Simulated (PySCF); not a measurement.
Method: CAM-B3LYP-D3(BJ)/def2-TZVP (PySCF). Isolated molecules, 0 K electronic values unless said otherwise. Excitations are Tamm–Dancoff values on a coarser integration grid. The basis has no diffuse functions, so Rydberg states are missing or too high.

Reference species (SMILES): `C1[C@H]2[C@@H]1C2` (neutral, multiplicity 1).

```
Quantity               Value
-------------------  -------
T1 excitation (TDA)  6.83 eV
S1 excitation (TDA)  7.62 eV
S1–T1 gap (TDA)      0.79 eV
```

Changed species: `CCC#C`.

Q: Give the shifts of the T1 excitation (TDA), S1 excitation (TDA) and S1–T1 gap (TDA).

A: the T1 excitation (TDA) drops by 1.27 eV, to 5.56 eV; the S1 excitation (TDA) falls by 0.90 eV, to 6.72 eV; the S1–T1 gap (TDA) increases by 0.37 eV, to 1.16 eV.
